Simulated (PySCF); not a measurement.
Magnetic shielding above rings: a mixed set.

Probes without a nucleus sit at each ring's centroid and 1 Å off its mean plane on both sides; NICS is minus the shielding there, NICSzz its component along the normal. Level: GIAO PBE0/pcSseg-1 (PySCF, non-relativistic, gas phase) on the PBE0-D3(BJ)/def2-SVP geometries, one conformer each. Spin–orbit coupling is left out although an atom past zinc is present. Atom numbers follow the mapped SMILES.

Question: Order these rings by mean NICS(1)zz, lowest (most negative) first (ppm).
A. ring C1–C2–C3–C4–C5 in `[CH:1]1=[CH:2][CH2:3][CH:4]=[CH:5]1`
B. ring C3–C4–C5 in `[CH2:1]=[CH:2][C:3]1=[CH:4][CH2:5]1`
C. ring C6–C7–C8–C9–C10–C11 in `[CH3:1][C:2]([CH3:3])([CH3:4])[S:5][c:6]1[cH:7][cH:8][cH:9][cH:10][cH:11]1`
D. ring C3–C4–C5–C6–C7 in `[GeH3:1][SiH2:2][CH:3]1[CH2:4][CH2:5][CH2:6][CH2:7]1`
E. ring B1–C2–C3–C4–C5–C6 in `[bH-:1]1[cH:2][cH:3][cH:4][cH:5][cH:6]1` (charge -1)

Answer: C (-28.4), E (-25.9), B (-15.7), A (-13.3), D (-4.3).

```json
{"SMILES": "CC(C)(C)Sc1ccccc1", "ring": "6-membered carbocycle; formal bonds all aromatic", "NICS(0)": "-8.6", "NICS(1)": "-11.2", "NICS(1)zz": "-28.4", "HOMA": "0.98", "rms pucker (Å)": "0.00", "ring atoms with four or more neighbours": "0"}
{"SMILES": "[bH-]1ccccc1", "ring": "6-membered ring with B; formal bonds all aromatic", "NICS(0)": "-7.2", "NICS(1)": "-9.3", "NICS(1)zz": "-25.9", "HOMA": "–", "rms pucker (Å)": "0.00", "ring atoms with four or more neighbours": "0"}
{"SMILES": "C=CC1=CC1", "ring": "3-membered carbocycle; formal bonds 1 double, 2 single", "NICS(0)": "-29.8", "NICS(1)": "-7.2", "NICS(1)zz": "-15.7", "HOMA": "–", "rms pucker (Å)": "0.00", "ring atoms with four or more neighbours": "1"}
{"SMILES": "C1=CCC=C1", "ring": "5-membered carbocycle; formal bonds 2 double, 3 single", "NICS(0)": "-3.5", "NICS(1)": "-6.0", "NICS(1)zz": "-13.3", "HOMA": "–", "rms pucker (Å)": "0.00", "ring atoms with four or more neighbours": "1"}
{"SMILES": "[GeH3][SiH2]C1CCCC1", "ring": "5-membered carbocycle; formal bonds all single", "NICS(0)": "-5.6", "NICS(1)": "-4.2", "NICS(1)zz": "-4.3", "HOMA": "–", "rms pucker (Å)": "0.18", "ring atoms with four or more neighbours": "5"}
```

NICS(0) gives another order. The isotropic NICS(1) gives the same order. HOMA uses Krygowski's 1993 parameters; it is left out where a ring has a four-coordinate atom, a triple bond, no multiple bond or a kind of bond without parameters. NICS(1) and NICS(1)zz are means over the two faces.

Time and hardware: 5 timed runs behind this (PBE0/pcSseg-1 NMR shielding; inputs of 11 to 25 atoms) needed 7.7 s to 1.7 min of wall time each (median 20 s), on 1 to 2 threads of Intel Xeon 6975P-C (where recorded). Some hosts were shared with other jobs, which can slow a run.
